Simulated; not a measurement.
## Structure relaxation of BPt₂

Method: DFT PBE, scalar-relativistic, plane waves, PAW. Cutoff 420 eV, Γ-centred k mesh, Gaussian smearing, no spin polarisation in the final step.

BPt₂ was placed on the beta-cristobalite structure type (Fd-3m, No. 227), with B in place of Si, Pt in place of O, at a guessed volume.

```
B Pt
1.0
     0.00000    3.54853    3.54853
     3.54853    0.00000    3.54853
     3.54853    3.54853    0.00000
B Pt
2 4
Direct
  0.50000 0.50000 0.50000
  0.75000 0.75000 0.75000
  0.62500 0.62500 0.62500
  0.12500 0.62500 0.62500
  0.62500 0.62500 0.12500
  0.62500 0.12500 0.62500
```

Cell and atoms relax at zero pressure; the relaxation can't lower the symmetry of the start. After a coarse first stage the cell is made exact in the group found at 0.06 Å.

The zero of energy is the elements' standard structures at the same level; no fitted shifts are applied.

**Question.** Which crystal results?

**Answer.** It keeps Fd-3m (No. 227). The result still has the beta-cristobalite structure. Conventional cell: a = 9.034 Å. B has 4 Pt at 1.96 Å; Pt is coordinated by 2 B at 1.96 Å.

```xyz
6
Lattice="0.0000 4.5170 4.5170 4.5170 0.0000 4.5170 4.5170 4.5170 0.0000" Properties=species:S:1:pos:R:3 pbc="T T T"
B     4.5170    4.5170    4.5170
B     6.7755    6.7755    6.7755
Pt    5.6462    5.6462    5.6462
Pt    5.6462    3.3877    3.3877
Pt    3.3877    3.3877    5.6462
Pt    3.3877    5.6462    3.3877
```

**Question.** What are its volume, energy, density and gap?

**Answer.** The volume per atom is 30.72 Å³, the density is 7.22 g/cm³ and the energy over the elements is 1.06 eV/atom. The gap on the 8×8×8 mesh is 0 eV (a metal).

The final run used a 8×8×8 mesh on its 6-atom cell and 0.10 eV smearing. The k mesh leaves about 4 meV/atom of noise in metals. Spin–orbit coupling is left out. Symmetry constrained the relaxation, so the result can be a saddle point.

Cost: 3 runs of about 1.3 core-minutes in all, on Arm Neoverse V2 (shared hosts).